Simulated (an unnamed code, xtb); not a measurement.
## Two structures of AlH3OSi+

Structure I: a doublet given by its coordinates. Structure II: a doublet given by its coordinates. Both are isolated ions in the gas phase, relaxed with B3LYP-D3(BJ)/6-311G**.

I (Å):

```yaml
atoms:
  - { symbol: Al, position_ang: [-1.0225, -2.3452, -3.2946] }
  - { symbol: O, position_ang: [-0.6824, -1.4734, -1.7473] }
  - { symbol: Si, position_ang: [-0.2997, -0.7776, -0.3986] }
  - { symbol: H, position_ang: [-2.3706, -1.8067, -3.9367] }
  - { symbol: H, position_ang: [-0.7619, -1.3660, 0.8644] }
  - { symbol: H, position_ang: [0.5633, 0.4095, -0.4279] }
```

Close contacts (Å): Al1–O2 1.81, O2–Si3 1.57, Al1–H4 1.59, Si3–H5 1.47, Si3–H6 1.47.

II (Å):

```xyz
6

Al   -2.8648   -1.2643   -1.3009
O    -1.2321   -1.5846   -2.3512
Si   -0.3082   -0.8992   -1.0007
H    -0.8849   -1.9277   -3.1915
H     0.5486   -1.9342   -0.3949
H     0.3413    0.3569   -1.4159
```

Close contacts (Å): Al1–O2 1.97, Al1–Si3 2.60, O2–Si3 1.77, O2–H4 0.97, Si3–H5 1.47, Si3–H6 1.47.

Energies in hartree; the thermal terms are from B3LYP-D3(BJ)/6-311G** harmonic frequencies (ideal gas, rigid rotor, one conformer each, 298.15 K, 1 atm) and include the zero-point energy:

```
                              I           II
E, CCSD(T)/def2-SVP  −607.355280  −607.351075
  zero-point energy     0.026164     0.030338
       H(298 K) − E     0.032555     0.036436
       G(298 K) − E    −0.002330     0.001836
```

Task: Work out ΔE, ΔE₀, ΔH and ΔG for I → II in kJ/mol (1 Eh = 2625.50 kJ/mol) and the equilibrium ratio [II]/[I].

Result: 1. ΔE = −607.351075 − (−607.355280) = +0.004205 Eh = +11.04 kJ/mol.
2. ΔE₀ = ΔE + ΔZPE = +0.004205 + (+0.004174) Eh = +22.00 kJ/mol.
3. ΔH = ΔE + (+0.003881) Eh = +21.23 kJ/mol.
4. ΔG = ΔE + (+0.004166) Eh = +21.98 kJ/mol, so ΔS = (ΔH − ΔG)/T = −2.5 J/(mol K).
5. kT = 0.9442 mEh, so K = [II]/[I] = exp(−ΔG/kT) = exp(−8.87) ≈ 1.4 × 10^−4.

Structure I is favoured at this temperature. An error of 4 kJ/mol in ΔG would change K by a factor of 5. Mirror images and further conformers aren't counted.

Other levels gave ΔE = +8.7 (B3LYP-D3(BJ)/6-311G**); +40.1 (HF/def2-SVP); +31.9 (MP2/def2-SVP) kJ/mol. Open shells are spin-unrestricted, with notable spin contamination. The correlated steps freeze 11 core orbitals. Programs: unnamed code.

The unnamed code was a development build.
